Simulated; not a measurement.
**Molecular dynamics of CH$_{3}$NSi**

The input (input.yaml):

```yaml
crystal:
  periodic: [false, false, false]
  atoms:
    - { symbol: C, position_ang: [-1.075588, -0.806416, 0.015306] }
    - { symbol: "N", position_ang: [0.279063, -1.021742, 0.444944] }
    - { symbol: Si, position_ang: [0.012457, 0.749051, -0.032885] }
    - { symbol: H, position_ang: [-0.229401, -1.577532, -0.604307] }
    - { symbol: H, position_ang: [0.922747, 1.136803, -1.082717] }
    - { symbol: H, position_ang: [0.132823, 1.455738, 1.213359] }
basis:
  gaussian: { orbitals: STO-3G }
hamiltonian:
  xc: pbe0
  dispersion: d4
md:
  timestep: 0.5
  n_steps: 200
  ensemble: nve
  temperature: 100.0
  initial_velocities: maxwell_boltzmann
  seed: 6463
```

Run as:

```bash
$ dft run input.yaml --threads 1 --pin off --max-ram 2048MiB --backend cpu --events-out ev --progress --plain --runs-dir out
```

It starts at the highest image of a converged band. Of that band: Neighbouring images differ by up to 1.7 eV, so the band resolves the path poorly. A vibrational analysis at the climbing image gives one clearly imaginary mode, 1595i cm⁻¹: a first-order saddle point.

Output, in part (step lines, the closing report, with atoms numbered from 0):

```
md step     0: t =     0.00 fs  T =   100.0 K  F+E_penalty+E_count = -10317.43337560 eV  E_kin = 0.051704 eV  conserved = -10317.38167160 eV  (24 SCF iters)
md step     1: t =     0.50 fs  T =    98.8 K  F+E_penalty+E_count = -10317.43275618 eV  E_kin = 0.051100 eV  conserved = -10317.38165578 eV  (30 SCF iters)
md step     2: t =     1.00 fs  T =    95.2 K  F+E_penalty+E_count = -10317.43084363 eV  E_kin = 0.049234 eV  conserved = -10317.38160965 eV  (30 SCF iters)
md step     3: t =     1.50 fs  T =    90.6 K  F+E_penalty+E_count = -10317.42837852 eV  E_kin = 0.046836 eV  conserved = -10317.38154294 eV  (30 SCF iters)
md step     4: t =     2.00 fs  T =    87.0 K  F+E_penalty+E_count = -10317.42642824 eV  E_kin = 0.044959 eV  conserved = -10317.38146935 eV  (30 SCF iters)
md step     5: t =     2.50 fs  T =    86.6 K  F+E_penalty+E_count = -10317.42617053 eV  E_kin = 0.044768 eV  conserved = -10317.38140300 eV  (30 SCF iters)
md step     6: t =     3.00 fs  T =    91.5 K  F+E_penalty+E_count = -10317.42867081 eV  E_kin = 0.047316 eV  conserved = -10317.38135467 eV  (30 SCF iters)
md step     7: t =     3.50 fs  T =   103.2 K  F+E_penalty+E_count = -10317.43471236 eV  E_kin = 0.053384 eV  conserved = -10317.38132874 eV  (30 SCF iters)
[... lines left out ...]
Total energy: -10318.22306940 eV, -379.1877038577 hartree
Atom 0 at    -1.111325    -0.705800     0.117119 Å, force    -1.513434    -1.601929    -0.334518 eV/Å
Atom 1 at     0.296710    -1.062055     0.147201 Å, force    -1.497954     2.601411    -1.437856 eV/Å
Atom 2 at     0.012872     0.719200     0.028484 Å, force     1.535418     1.350258    -1.831203 eV/Å
Atom 3 at     0.166478    -1.515557     1.031511 Å, force     1.226221    -2.367256     2.727206 eV/Å
Atom 4 at     0.504314     1.013552    -1.311084 Å, force     0.176905     0.154228     0.518792 eV/Å
Atom 5 at     0.324432     1.710021     1.020249 Å, force     0.072844    -0.136712     0.357579 eV/Å
Dipole moment:     0.249699     0.289228     0.267303 e Å
```

The steps, from the saved trajectory:

```
time (fs)  T (K)  potential energy less start (eV)  conserved less start (meV/atom)
        0    100                             0.000                             0.00
        3     92                             0.005                             0.05
        6    281                            -0.093                             0.07
        9    902                            -0.414                             0.11
       12   2113                            -1.042                            -0.13
       15   2835                            -1.416                            -0.27
       18   3149                            -1.577                            -0.15
       21   3765                            -1.897                            -0.33
       24   3463                            -1.741                            -0.35
       27   2184                            -1.078                            -0.11
       30   1198                            -0.569                            -0.15
       33    630                            -0.273                             0.12
       36   1053                            -0.493                            -0.02
       39   1950                            -0.957                            -0.13
       42   2812                            -1.404                            -0.21
       45   2827                            -1.411                            -0.23
       48   2569                            -1.278                            -0.26
       51   2191                            -1.081                             0.13
       54   2376                            -1.178                            -0.25
       57   2512                            -1.249                            -0.32
       60   1716                            -0.837                            -0.18
       63    633                            -0.276                            -0.03
       66    524                            -0.218                             0.22
       69   2008                            -0.987                            -0.08
       72   3529                            -1.778                            -0.80
       75   2736                            -1.363                            -0.02
       78   3191                            -1.601                            -0.53
       81   3588                            -1.807                            -0.51
       84   2340                            -1.158                             0.02
       87   1734                            -0.848                            -0.45
       90    658                            -0.286                             0.41
       93    465                            -0.189                            -0.07
       96    615                            -0.266                             0.03
       99   1307                            -0.623                             0.17
```

All steps were run. The conserved energy stayed within 0.82 meV per atom of its start (net change 0.14 meV per atom), so the integration is sound. The kinetic energy rose, since the run started high on the potential surface and went downhill. A run of 0.1 ps of so small a system gives no equilibrium averages. The orbitals stay closed-shell, which can raise the energy where a bond breaks towards radicals; this wasn't checked here. Limits of this set-up: minimal basis.

Between its relaxed ends the band would form N2–H4 and break C1–H4. These pairs go: N2–H4 1.29 → 1.00 Å, C1–H4 1.30 → 1.77 Å. In the last frame they stand as after the step (other bonds may differ from the relaxed reactants and products). It ends as one piece, CH3NSi. Pairs count as bonded within 1.25 times the sum of covalent radii (0.12 Å more for H–H).

Last frame:

```xyz
6
Properties=species:S:1:pos:R:3
C -1.111 -0.706 0.117
N 0.297 -1.062 0.147
Si 0.013 0.719 0.029
H 0.167 -1.516 1.032
H 0.504 1.014 -1.311
H 0.324 1.710 1.020
```

Run time: 2.4 min on 1 thread of Arm Neoverse V2, on a shared host, peak memory 0.075 GiB.
